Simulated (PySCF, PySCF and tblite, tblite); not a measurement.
# C₃H₆O: conformers and averaged spectra, part 2 of 4

PySCF and tblite. Atoms count from 0.

## Step 10: Shieldings, conformer 1: PBE0/pcSseg-1 in cyclohexane

Job settings and geometry (Å):

```
{"job": {"xc": "PBE0", "basis": "pcSseg-1", "solvent": "cyclohexane", "kind": "nmr", "pop": false}, "charge": 0, "multiplicity": 1}
C      1.346145     0.524430    -0.208358
C      0.846790    -0.716246    -0.162810
O     -0.424652    -1.105522    -0.339024
C     -1.371706    -0.108720    -0.605164
H      0.741759     1.410201    -0.408116
H      2.413158     0.667565    -0.039180
H      1.483095    -1.583584     0.038995
H     -2.343203    -0.607723    -0.712505
H     -1.136565     0.433632    -1.538573
H     -1.428824     0.624021     0.219795
```

The log of the run:

```text
coarse grid: 8064 points
cycle   1  E = -192.7879059243  dE =  3.980e-01  |g| = 4.698e-01  |ddm| = 2.598e+00
cycle   2  E = -192.7665263767  dE =  2.138e-02  |g| = 5.952e-01  |ddm| = 7.009e-01
cycle   3  E = -192.8306450607  dE = -6.412e-02  |g| = 7.661e-02  |ddm| = 4.078e-01
cycle   4  E = -192.8315739306  dE = -9.289e-04  |g| = 3.063e-02  |ddm| = 6.118e-02
cycle   5  E = -192.8317753618  dE = -2.014e-04  |g| = 9.841e-03  |ddm| = 2.767e-02
cycle   6  E = -192.8317980219  dE = -2.266e-05  |g| = 2.673e-03  |ddm| = 8.861e-03
cycle   7  E = -192.8317997272  dE = -1.705e-06  |g| = 2.137e-04  |ddm| = 2.019e-03
final grid: 77064 points
cycle   8  E = -192.8665635800  dE = -2.350e-05  |g| = 1.015e-02  |ddm| = 2.190e-02
cycle   9  E = -192.8665418495  dE =  2.173e-05  |g| = 1.504e-02  |ddm| = 1.376e-02
cycle  10  E = -192.8665830458  dE = -4.120e-05  |g| = 1.724e-03  |ddm| = 9.000e-03
cycle  11  E = -192.8665837426  dE = -6.967e-07  |g| = 2.013e-04  |ddm| = 1.460e-03
cycle  12  E = -192.8665837486  dE = -6.042e-09  |g| = 1.199e-04  |ddm| = 2.035e-04
cycle  13  E = -192.8665837521  dE = -3.446e-09  |g| = 1.779e-05  |ddm| = 8.827e-05
cycle  14  E = -192.8665837521  dE = -6.690e-11  |g| = 4.229e-06  |ddm| = 1.410e-05
converged SCF energy = -192.8665837521

GIAO shielding tensors (ppm)
atom      isotropic    diamagn.    paramagn.     s11        s22        s33       span
  0 C       98.056     258.494    -160.437      5.710    114.337    174.122    168.411
  1 C       23.989     251.175    -227.185    -87.440     54.798    104.610    192.050
  2 O      215.707     395.437    -179.730     84.727    238.600    323.794    239.067
  3 C      130.956     247.559    -116.603    100.114    115.482    177.272     77.158
  4 H       27.186      32.354      -5.168     24.707     25.253     31.599      6.893
  5 H       27.208      29.801      -2.594     25.904     25.985     29.734      3.830
  6 H       24.601      29.449      -4.849     21.449     25.337     27.016      5.567
  7 H       27.349      28.509      -1.160     23.545     25.965     32.536      8.990
  8 H       27.952      29.925      -1.973     25.237     25.508     33.110      7.873
  9 H       27.951      30.771      -2.820     25.237     25.532     33.084      7.847
```

Wall time 4.2 s (1 thread of Arm Neoverse V1, shared host); peak memory 0.48 GiB.

In short: HOMO -6.70 eV, LUMO 0.96 eV; dipole 1.09 D.

## Step 11: Single-point energy, conformer 1: PBE0/def2-TZVP in cyclohexane

The job, as its differences from that of step 10:

```diff
@@ -1,2 +1,2 @@
-{"job": {"xc": "PBE0", "basis": "pcSseg-1", "solvent": "cyclohexane", "kind": "nmr", "pop": false}, "charge": 0, "multiplicity": 1}
+{"job": {"xc": "PBE0", "basis": "def2-TZVP", "solvent": "cyclohexane", "kind": "sp"}, "charge": 0, "multiplicity": 1}
 C      1.346145     0.524430    -0.208358
```

The log of the run:

```text
coarse grid: 8064 points
cycle   1  E = -192.9223993894  dE =  3.910e-01  |g| = 4.902e-01  |ddm| = 2.164e+00
cycle   2  E = -192.8940134974  dE =  2.839e-02  |g| = 6.423e-01  |ddm| = 7.435e-01
cycle   3  E = -192.9682609743  dE = -7.425e-02  |g| = 8.685e-02  |ddm| = 4.535e-01
cycle   4  E = -192.9694089692  dE = -1.148e-03  |g| = 3.716e-02  |ddm| = 6.360e-02
cycle   5  E = -192.9697054568  dE = -2.965e-04  |g| = 1.106e-02  |ddm| = 2.837e-02
cycle   6  E = -192.9697337114  dE = -2.825e-05  |g| = 3.000e-03  |ddm| = 8.379e-03
cycle   7  E = -192.9697358296  dE = -2.118e-06  |g| = 3.071e-04  |ddm| = 2.182e-03
final grid: 77064 points
cycle   8  E = -192.9627955909  dE = -5.310e-05  |g| = 9.515e-03  |ddm| = 5.653e-02
cycle   9  E = -192.9627780692  dE =  1.752e-05  |g| = 1.375e-02  |ddm| = 1.186e-02
cycle  10  E = -192.9628123279  dE = -3.426e-05  |g| = 1.799e-03  |ddm| = 7.274e-03
cycle  11  E = -192.9628130354  dE = -7.076e-07  |g| = 2.724e-04  |ddm| = 1.443e-03
cycle  12  E = -192.9628130492  dE = -1.374e-08  |g| = 1.391e-04  |ddm| = 2.811e-04
cycle  13  E = -192.9628130536  dE = -4.399e-09  |g| = 2.978e-05  |ddm| = 9.643e-05
cycle  14  E = -192.9628130538  dE = -2.010e-10  |g| = 4.105e-06  |ddm| = 2.174e-05
converged SCF energy = -192.9628130538
```

It took 4.2 s on 1 thread of Arm Neoverse V1, shared host; peak memory 0.68 GiB.

In short: HOMO -6.71 eV, LUMO 0.85 eV; dipole 0.98 D.

## Step 12: Shieldings, conformer 2: PBE0/pcSseg-1 in cyclohexane

Job settings and geometry (Å):

```
{"job": {"xc": "PBE0", "basis": "pcSseg-1", "solvent": "cyclohexane", "kind": "nmr", "pop": false}, "charge": 0, "multiplicity": 1}
C     -1.955025     0.015566    -0.590170
C     -0.640683    -0.214542    -0.577336
O      0.271248     0.750407    -0.354882
C      1.611434     0.391623    -0.550875
H     -2.352813     1.020930    -0.435259
H     -2.647052    -0.811251    -0.749097
H     -0.232188    -1.223392    -0.734730
H      1.897987    -0.480881     0.065456
H      2.226947     1.249006    -0.248757
H      1.825396     0.161053    -1.610760
```

The log of the run:

```text
coarse grid: 8064 points
cycle   1  E = -192.7798228838  dE =  3.923e-01  |g| = 4.929e-01  |ddm| = 2.615e+00
cycle   2  E = -192.7512675758  dE =  2.856e-02  |g| = 6.402e-01  |ddm| = 7.782e-01
cycle   3  E = -192.8272902992  dE = -7.602e-02  |g| = 7.007e-02  |ddm| = 4.502e-01
cycle   4  E = -192.8280904269  dE = -8.001e-04  |g| = 2.618e-02  |ddm| = 5.321e-02
cycle   5  E = -192.8282301843  dE = -1.398e-04  |g| = 1.017e-02  |ddm| = 2.401e-02
cycle   6  E = -192.8282545646  dE = -2.438e-05  |g| = 2.435e-03  |ddm| = 8.836e-03
cycle   7  E = -192.8282559756  dE = -1.411e-06  |g| = 2.599e-04  |ddm| = 1.965e-03
final grid: 77064 points
cycle   8  E = -192.8628420396  dE = -1.340e-05  |g| = 9.723e-03  |ddm| = 1.647e-02
cycle   9  E = -192.8628239701  dE =  1.807e-05  |g| = 1.412e-02  |ddm| = 1.255e-02
cycle  10  E = -192.8628595511  dE = -3.558e-05  |g| = 1.522e-03  |ddm| = 8.077e-03
cycle  11  E = -192.8628600872  dE = -5.361e-07  |g| = 1.854e-04  |ddm| = 1.244e-03
cycle  12  E = -192.8628600930  dE = -5.823e-09  |g| = 9.823e-05  |ddm| = 1.912e-04
cycle  13  E = -192.8628600954  dE = -2.441e-09  |g| = 1.007e-05  |ddm| = 7.292e-05
cycle  14  E = -192.8628600955  dE = -1.995e-11  |g| = 3.833e-06  |ddm| = 9.324e-06
converged SCF energy = -192.8628600955

GIAO shielding tensors (ppm)
atom      isotropic    diamagn.    paramagn.     s11        s22        s33       span
  0 C       91.716     254.934    -163.218     -8.843    122.080    161.913    170.756
  1 C       24.062     255.333    -231.271    -79.705     60.982     90.909    170.614
  2 O      234.790     397.136    -162.346    119.643    290.736    293.991    174.348
  3 C      125.770     244.700    -118.930     93.324    101.410    182.577     89.252
  4 H       26.711      30.272      -3.561     24.124     25.156     30.854      6.729
  5 H       27.082      29.311      -2.229     25.141     26.010     30.095      4.954
  6 H       25.130      31.660      -6.530     23.283     24.073     28.032      4.749
  7 H       27.811      29.502      -1.692     24.626     25.816     32.989      8.363
  8 H       27.556      28.253      -0.697     24.012     25.707     32.950      8.938
  9 H       27.796      28.266      -0.470     24.389     25.682     33.318      8.928
```

Run time: 4.2 s. Hardware: 1 thread of Arm Neoverse V1, shared host; peak memory 0.48 GiB.

Key values: HOMO -6.52 eV, LUMO 0.74 eV; dipole 2.06 D.

## Step 13: Single-point energy, conformer 2: PBE0/def2-TZVP in cyclohexane

The job, as its differences from that of step 12:

```diff
@@ -1,2 +1,2 @@
-{"job": {"xc": "PBE0", "basis": "pcSseg-1", "solvent": "cyclohexane", "kind": "nmr", "pop": false}, "charge": 0, "multiplicity": 1}
+{"job": {"xc": "PBE0", "basis": "def2-TZVP", "solvent": "cyclohexane", "kind": "sp"}, "charge": 0, "multiplicity": 1}
 C     -1.955025     0.015566    -0.590170
```

The log of the run:

```text
coarse grid: 8064 points
cycle   1  E = -192.9147050682  dE =  3.849e-01  |g| = 5.117e-01  |ddm| = 2.162e+00
cycle   2  E = -192.8779743312  dE =  3.673e-02  |g| = 6.884e-01  |ddm| = 8.672e-01
cycle   3  E = -192.9653155096  dE = -8.734e-02  |g| = 7.933e-02  |ddm| = 5.447e-01
cycle   4  E = -192.9662692682  dE = -9.538e-04  |g| = 3.378e-02  |ddm| = 5.759e-02
cycle   5  E = -192.9665031484  dE = -2.339e-04  |g| = 1.194e-02  |ddm| = 2.630e-02
cycle   6  E = -192.9665370729  dE = -3.392e-05  |g| = 2.545e-03  |ddm| = 8.833e-03
cycle   7  E = -192.9665385841  dE = -1.511e-06  |g| = 3.506e-04  |ddm| = 2.095e-03
final grid: 77064 points
cycle   8  E = -192.9594335401  dE = -3.572e-05  |g| = 9.256e-03  |ddm| = 4.410e-02
cycle   9  E = -192.9594180910  dE =  1.545e-05  |g| = 1.321e-02  |ddm| = 1.088e-02
cycle  10  E = -192.9594490053  dE = -3.091e-05  |g| = 1.616e-03  |ddm| = 7.158e-03
cycle  11  E = -192.9594495733  dE = -5.681e-07  |g| = 2.215e-04  |ddm| = 1.328e-03
cycle  12  E = -192.9594495801  dE = -6.775e-09  |g| = 1.467e-04  |ddm| = 2.197e-04
cycle  13  E = -192.9594495854  dE = -5.298e-09  |g| = 1.241e-05  |ddm| = 9.293e-05
cycle  14  E = -192.9594495854  dE = -3.143e-11  |g| = 3.011e-06  |ddm| = 1.126e-05
converged SCF energy = -192.9594495854
```

Wall time 4 s (1 thread of Arm Neoverse V1, shared host); peak memory 0.67 GiB.

Key values: HOMO -6.55 eV, LUMO 0.62 eV; dipole 1.90 D.

## Step 14: Averages: properties at PBE0/pcSseg-1 in cyclohexane

Job settings and geometry (Å):

```
{"job": {"study": "conf", "smiles": "C=COC", "search": {"seed": 7088, "n_embed": 90, "ff_keep": 14, "window": 4.0, "nmax": 5, "temps": [150, 200, 250, 298.15, 400], "t_ref": 298.15, "order": 0.001, "geom": true}, "level": {"nmr": {"xc": "PBE0", "basis": "pcSseg-1", "solvent": "cyclohexane"}, "sp": {"xc": "PBE0", "basis": "def2-TZVP", "solvent": "cyclohexane"}}, "kind": "conf"}, "charge": 0, "multiplicity": 1}
C      1.346145     0.524430    -0.208358
C      0.846790    -0.716246    -0.162810
O     -0.424652    -1.105522    -0.339024
C     -1.371706    -0.108720    -0.605164
H      0.741759     1.410201    -0.408116
H      2.413158     0.667565    -0.039180
H      1.483095    -1.583584     0.038995
H     -2.343203    -0.607723    -0.712505
H     -1.136565     0.433632    -1.538573
H     -1.428824     0.624021     0.219795
```

The log of the run:

```text
conformer  sym    E(xTB)   E(DFT)   G(298.15 K)  weight  dipole/D
    1     Cs      0.000    0.000    0.000   0.9327    0.981
    2     C1      2.255    2.345    1.558   0.0673    1.901

mean shielding (ppm) by class
class atoms           150 K      200 K      250 K   298.15 K      400 K
  0 C  0             98.038     97.965     97.821      97.63      97.17
  1 C  1              23.99     23.991     23.992     23.994       24.0
  2 O  2            215.761    215.981    216.416    216.991    218.374
  3 C  3            130.941    130.882    130.763    130.607    130.231
  4 H  4             27.185     27.179     27.168     27.154      27.12
  5 H  5             27.207     27.206     27.203     27.199      27.19
  6 H  6             24.602     24.608      24.62     24.636     24.675
  7 H  7,8,9          27.75      27.75     27.749     27.749     27.746
```

Against the first level, at 298 K (shifts, ppm; largest changes first):

```
     atoms  PBE0/pcSseg-1  PBE0/pcSseg-1 in cyclohexane  change
        O2          118.0                         121.3    +3.3
        C1          160.0                         160.8    +0.8
        C3           53.6                          54.2    +0.6
        C0           86.9                          87.2    +0.3
        H4           4.03                          4.10   +0.07
H7, H8, H9           3.45                          3.51   +0.06
        H6           6.57                          6.62   +0.05
        H5           4.01                          4.06   +0.05
```

Weights: from PBE0/def2-TZVP energies 1: 95 %, 2: 5 %; from PBE0/def2-TZVP in cyclohexane energies 1: 93 %, 2: 7 % (with a dispersion term where the level has one and the same thermal terms, so they don't follow from the SCF energies alone).

## Step 15: Shieldings, conformer 1: PBE0/pcSseg-1 in chloroform

Job settings and geometry (Å):

```
{"job": {"xc": "PBE0", "basis": "pcSseg-1", "solvent": "chloroform", "kind": "nmr", "pop": false}, "charge": 0, "multiplicity": 1}
C      1.346145     0.524430    -0.208358
C      0.846790    -0.716246    -0.162810
O     -0.424652    -1.105522    -0.339024
C     -1.371706    -0.108720    -0.605164
H      0.741759     1.410201    -0.408116
H      2.413158     0.667565    -0.039180
H      1.483095    -1.583584     0.038995
H     -2.343203    -0.607723    -0.712505
H     -1.136565     0.433632    -1.538573
H     -1.428824     0.624021     0.219795
```

The log of the run:

```text
coarse grid: 8064 points
cycle   1  E = -192.7902704546  dE =  3.957e-01  |g| = 4.670e-01  |ddm| = 2.598e+00
cycle   2  E = -192.7703081846  dE =  1.996e-02  |g| = 5.861e-01  |ddm| = 6.766e-01
cycle   3  E = -192.8323269223  dE = -6.202e-02  |g| = 7.367e-02  |ddm| = 3.912e-01
cycle   4  E = -192.8331948257  dE = -8.679e-04  |g| = 2.876e-02  |ddm| = 5.748e-02
cycle   5  E = -192.8333720516  dE = -1.772e-04  |g| = 9.033e-03  |ddm| = 2.514e-02
cycle   6  E = -192.8333906504  dE = -1.860e-05  |g| = 2.616e-03  |ddm| = 7.950e-03
cycle   7  E = -192.8333922822  dE = -1.632e-06  |g| = 1.900e-04  |ddm| = 1.946e-03
final grid: 77064 points
cycle   8  E = -192.8681435243  dE = -2.364e-05  |g| = 1.014e-02  |ddm| = 2.190e-02
cycle   9  E = -192.8681224637  dE =  2.106e-05  |g| = 1.493e-02  |ddm| = 1.365e-02
cycle  10  E = -192.8681630481  dE = -4.058e-05  |g| = 1.625e-03  |ddm| = 8.753e-03
cycle  11  E = -192.8681636564  dE = -6.083e-07  |g| = 1.779e-04  |ddm| = 1.326e-03
cycle  12  E = -192.8681636607  dE = -4.309e-09  |g| = 1.138e-04  |ddm| = 1.853e-04
cycle  13  E = -192.8681636638  dE = -3.104e-09  |g| = 1.710e-05  |ddm| = 8.285e-05
cycle  14  E = -192.8681636639  dE = -6.247e-11  |g| = 4.119e-06  |ddm| = 1.286e-05
converged SCF energy = -192.8681636639

GIAO shielding tensors (ppm)
atom      isotropic    diamagn.    paramagn.     s11        s22        s33       span
  0 C       98.104     258.625    -160.521      5.485    114.298    174.528    169.043
  1 C       23.768     251.300    -227.533    -87.734     54.289    104.748    192.483
  2 O      215.982     395.794    -179.812     84.897    238.208    324.841    239.944
  3 C      130.825     247.654    -116.829     99.760    115.247    177.467     77.707
  4 H       27.107      32.272      -5.165     24.654     25.152     31.514      6.860
  5 H       27.151      29.779      -2.628     25.841     25.940     29.673      3.831
  6 H       24.548      29.399      -4.851     21.380     25.312     26.952      5.571
  7 H       27.291      28.456      -1.165     23.477     25.894     32.502      9.025
  8 H       27.893      29.870      -1.978     25.156     25.445     33.077      7.921
  9 H       27.893      30.714      -2.821     25.157     25.469     33.052      7.895
```

Run time: 4.3 s. Hardware: 1 thread of Arm Neoverse V1, shared host; peak memory 0.49 GiB.

In short: HOMO -6.73 eV, LUMO 0.93 eV; dipole 1.16 D.

## Step 16: Single-point energy, conformer 1: PBE0/def2-TZVP in chloroform

The job, as its differences from that of step 15:

```diff
@@ -1,2 +1,2 @@
-{"job": {"xc": "PBE0", "basis": "pcSseg-1", "solvent": "chloroform", "kind": "nmr", "pop": false}, "charge": 0, "multiplicity": 1}
+{"job": {"xc": "PBE0", "basis": "def2-TZVP", "solvent": "chloroform", "kind": "sp"}, "charge": 0, "multiplicity": 1}
 C      1.346145     0.524430    -0.208358
```

The log of the run:

```text
coarse grid: 8064 points
cycle   1  E = -192.9247290542  dE =  3.888e-01  |g| = 4.875e-01  |ddm| = 2.163e+00
cycle   2  E = -192.8980401912  dE =  2.669e-02  |g| = 6.331e-01  |ddm| = 7.164e-01
cycle   3  E = -192.9699324022  dE = -7.189e-02  |g| = 8.358e-02  |ddm| = 4.336e-01
cycle   4  E = -192.9710003316  dE = -1.068e-03  |g| = 3.523e-02  |ddm| = 6.012e-02
cycle   5  E = -192.9712661958  dE = -2.659e-04  |g| = 1.019e-02  |ddm| = 2.609e-02
cycle   6  E = -192.9712895928  dE = -2.340e-05  |g| = 2.902e-03  |ddm| = 7.583e-03
cycle   7  E = -192.9712915772  dE = -1.984e-06  |g| = 2.725e-04  |ddm| = 2.096e-03
final grid: 77064 points
cycle   8  E = -192.9643366747  dE = -5.325e-05  |g| = 9.510e-03  |ddm| = 5.640e-02
cycle   9  E = -192.9643195721  dE =  1.710e-05  |g| = 1.368e-02  |ddm| = 1.185e-02
cycle  10  E = -192.9643534688  dE = -3.390e-05  |g| = 1.713e-03  |ddm| = 7.114e-03
cycle  11  E = -192.9643540981  dE = -6.293e-07  |g| = 2.499e-04  |ddm| = 1.332e-03
cycle  12  E = -192.9643541098  dE = -1.169e-08  |g| = 1.253e-04  |ddm| = 2.687e-04
cycle  13  E = -192.9643541134  dE = -3.549e-09  |g| = 2.892e-05  |ddm| = 8.861e-05
cycle  14  E = -192.9643541136  dE = -1.893e-10  |g| = 3.936e-06  |ddm| = 2.169e-05
converged SCF energy = -192.9643541136
```

It took 4.2 s on 1 thread of Arm Neoverse V1, shared host; peak memory 0.69 GiB.

This run: HOMO -6.73 eV, LUMO 0.83 eV; dipole 1.06 D.

## Step 17: Shieldings, conformer 2: PBE0/pcSseg-1 in chloroform

Job settings and geometry (Å):

```
{"job": {"xc": "PBE0", "basis": "pcSseg-1", "solvent": "chloroform", "kind": "nmr", "pop": false}, "charge": 0, "multiplicity": 1}
C     -1.955025     0.015566    -0.590170
C     -0.640683    -0.214542    -0.577336
O      0.271248     0.750407    -0.354882
C      1.611434     0.391623    -0.550875
H     -2.352813     1.020930    -0.435259
H     -2.647052    -0.811251    -0.749097
H     -0.232188    -1.223392    -0.734730
H      1.897987    -0.480881     0.065456
H      2.226947     1.249006    -0.248757
H      1.825396     0.161053    -1.610760
```

The log of the run:

```text
coarse grid: 8064 points
cycle   1  E = -192.7832736995  dE =  3.889e-01  |g| = 4.871e-01  |ddm| = 2.615e+00
cycle   2  E = -192.7578155389  dE =  2.546e-02  |g| = 6.235e-01  |ddm| = 7.284e-01
cycle   3  E = -192.8292318155  dE = -7.142e-02  |g| = 6.914e-02  |ddm| = 4.189e-01
cycle   4  E = -192.8300164066  dE = -7.846e-04  |g| = 2.541e-02  |ddm| = 5.174e-02
cycle   5  E = -192.8301494022  dE = -1.330e-04  |g| = 9.506e-03  |ddm| = 2.266e-02
cycle   6  E = -192.8301703814  dE = -2.098e-05  |g| = 2.345e-03  |ddm| = 8.057e-03
cycle   7  E = -192.8301716885  dE = -1.307e-06  |g| = 2.336e-04  |ddm| = 1.853e-03
final grid: 77064 points
cycle   8  E = -192.8647488124  dE = -1.344e-05  |g| = 9.730e-03  |ddm| = 1.648e-02
cycle   9  E = -192.8647309996  dE =  1.781e-05  |g| = 1.409e-02  |ddm| = 1.247e-02
cycle  10  E = -192.8647663885  dE = -3.539e-05  |g| = 1.457e-03  |ddm| = 7.922e-03
cycle  11  E = -192.8647668755  dE = -4.870e-07  |g| = 1.675e-04  |ddm| = 1.155e-03
cycle  12  E = -192.8647668799  dE = -4.389e-09  |g| = 9.555e-05  |ddm| = 1.707e-04
cycle  13  E = -192.8647668822  dE = -2.297e-09  |g| = 1.005e-05  |ddm| = 7.043e-05
cycle  14  E = -192.8647668822  dE = -1.882e-11  |g| = 3.877e-06  |ddm| = 8.862e-06
converged SCF energy = -192.8647668822

GIAO shielding tensors (ppm)
atom      isotropic    diamagn.    paramagn.     s11        s22        s33       span
  0 C       92.773     255.135    -162.362     -7.398    123.453    162.263    169.661
  1 C       23.089     255.340    -232.252    -81.026     58.832     91.460    172.486
  2 O      234.468     397.514    -163.046    117.870    290.561    294.972    177.102
  3 C      125.711     244.770    -119.059     93.132    101.053    182.948     89.816
  4 H       26.742      30.307      -3.565     24.145     25.194     30.887      6.742
  5 H       27.043      29.280      -2.237     25.142     25.921     30.067      4.925
  6 H       24.999      31.548      -6.549     23.119     23.981     27.897      4.778
  7 H       27.713      29.409      -1.696     24.528     25.699     32.911      8.383
  8 H       27.520      28.209      -0.690     23.971     25.654     32.933      8.962
  9 H       27.723      28.200      -0.477     24.317     25.593     33.260      8.943
```

Wall time 4.2 s (1 thread of Arm Neoverse V1, shared host); peak memory 0.48 GiB.

In short: HOMO -6.57 eV, LUMO 0.71 eV; dipole 2.24 D.

## Step 18: Single-point energy, conformer 2: PBE0/def2-TZVP in chloroform

The job, as its differences from that of step 17:

```diff
@@ -1,2 +1,2 @@
-{"job": {"xc": "PBE0", "basis": "pcSseg-1", "solvent": "chloroform", "kind": "nmr", "pop": false}, "charge": 0, "multiplicity": 1}
+{"job": {"xc": "PBE0", "basis": "def2-TZVP", "solvent": "chloroform", "kind": "sp"}, "charge": 0, "multiplicity": 1}
 C     -1.955025     0.015566    -0.590170
```

The log of the run:

```text
coarse grid: 8064 points
cycle   1  E = -192.9180791684  dE =  3.816e-01  |g| = 5.062e-01  |ddm| = 2.161e+00
cycle   2  E = -192.8850986961  dE =  3.298e-02  |g| = 6.709e-01  |ddm| = 8.137e-01
cycle   3  E = -192.9671993220  dE = -8.210e-02  |g| = 7.844e-02  |ddm| = 5.055e-01
cycle   4  E = -192.9681418506  dE = -9.425e-04  |g| = 3.271e-02  |ddm| = 5.578e-02
cycle   5  E = -192.9683630115  dE = -2.212e-04  |g| = 1.108e-02  |ddm| = 2.483e-02
cycle   6  E = -192.9683917488  dE = -2.874e-05  |g| = 2.462e-03  |ddm| = 8.104e-03
cycle   7  E = -192.9683931656  dE = -1.417e-06  |g| = 3.163e-04  |ddm| = 1.991e-03
final grid: 77064 points
cycle   8  E = -192.9612778112  dE = -3.577e-05  |g| = 9.264e-03  |ddm| = 4.405e-02
cycle   9  E = -192.9612625024  dE =  1.531e-05  |g| = 1.320e-02  |ddm| = 1.079e-02
cycle  10  E = -192.9612933277  dE = -3.083e-05  |g| = 1.564e-03  |ddm| = 7.026e-03
cycle  11  E = -192.9612938546  dE = -5.269e-07  |g| = 2.047e-04  |ddm| = 1.245e-03
cycle  12  E = -192.9612938603  dE = -5.717e-09  |g| = 1.356e-04  |ddm| = 2.007e-04
cycle  13  E = -192.9612938648  dE = -4.488e-09  |g| = 1.239e-05  |ddm| = 8.529e-05
cycle  14  E = -192.9612938648  dE = -3.007e-11  |g| = 3.115e-06  |ddm| = 1.124e-05
converged SCF energy = -192.9612938648
```

Run time: 4.1 s. Hardware: 1 thread of Arm Neoverse V1, shared host; peak memory 0.67 GiB.

Key values: HOMO -6.59 eV, LUMO 0.59 eV; dipole 2.08 D.

(Continued in part 3 of 4.)
